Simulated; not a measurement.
Input (r2SCAN/def2-TZVP):

Input:
```yaml
crystal:
  periodic: [false, false, false]
  atoms:
    - {symbol: Al, position_ang: [-0.00000000, -0.00000000, -0.11472573]}
    - {symbol: H, position_ang: [0.00000000, 0.00000000, 1.49143454]}
basis:
  gaussian:
    orbitals: def2-TZVP
hamiltonian:
  xc: {name: r2SCAN}
magnetization: {spin_polarized: true, initial_magnetization: 2}
relax: {f_tol: 0.003, max_steps: 100}
```

End of the output:

```
the calculation of the forces begins
reference -6609.28363157 eV, -242.8866935267 hartree; 8, 6 occupied and 35, 37 virtual orbitals, 303 factors
relax step   1: F+E_penalty+E_count = -6609.28361893 eV  Δ(F+E_penalty+E_count) = +0.000e0 eV  max|allowed force component| = 4.798e-2 eV/Å  Δτ_max = 0.0000 Å  (45 SCF iters, accepted)
these checks for a lower state are left out or cut short: starts, cluster_reference, orbital_swaps, neighbouring_geometries, increment
integrals: 0.01 GiB planned
303 factors; their error is unknown
mean field: 0.10 GiB planned
mean field -6609.28371641 eV, -242.8866966448 hartree, gradient 2.0e-5 eV, S^2 2.004658; 0 other end points of the search recorded, 0 dependent functions left out
the calculation of the forces begins
reference -6609.28372904 eV, -242.8866971088 hartree; 8, 6 occupied and 35, 37 virtual orbitals, 303 factors
relax step   2: F+E_penalty+E_count = -6609.28371641 eV  Δ(F+E_penalty+E_count) = -9.748e-5 eV  max|allowed force component| = 1.064e-2 eV/Å  Δτ_max = 0.0017 Å  (24 SCF iters, accepted)
these checks for a lower state are left out or cut short: starts, cluster_reference, orbital_swaps, neighbouring_geometries, increment
integrals: 0.01 GiB planned
303 factors; their error is unknown
mean field: 0.10 GiB planned
mean field evaluation 32: about -6609.2875 eV, gradient 2.9e-2 eV
mean field -6609.28372140 eV, -242.8866968281 hartree, gradient 4.4e-5 eV, S^2 2.004643; 0 other end points of the search recorded, 0 dependent functions left out
the calculation of the forces begins
reference -6609.28373402 eV, -242.8866972920 hartree; 8, 6 occupied and 35, 37 virtual orbitals, 303 factors
relax step   3: F+E_penalty+E_count = -6609.28372140 eV  Δ(F+E_penalty+E_count) = -4.987e-6 eV  max|allowed force component| = 2.428e-5 eV/Å  Δτ_max = 0.0005 Å  (23 SCF iters, accepted)
integrals: 0.01 GiB planned
303 factors; their error is unknown
mean field: 0.10 GiB planned
mean field -6609.28372140 eV, -242.8866968281 hartree, gradient 4.4e-5 eV, S^2 2.004643; 4 other end points of the search recorded, 0 dependent functions left out
the calculation of the forces begins
reference -6609.28373402 eV, -242.8866972920 hartree; 8, 6 occupied and 35, 37 virtual orbitals, 303 factors
Total energy: -6609.28373402 eV, -242.8866972920 hartree
Atom 0 at     0.000000    -0.000000    -0.112596 Å, force    -0.000000    -0.000000    -0.000024 eV/Å
Atom 1 at    -0.000000     0.000000     1.489305 Å, force     0.000000     0.000000     0.000024 eV/Å
Dipole moment:     0.000000    -0.000000    -0.137324 e Å
```

This is an excited triplet: at this geometry the singlet lies 1.87 eV lower at CCSD(T)/CBS(aug-cc-pV(T+d)Z,aug-cc-pV(Q+d)Z).
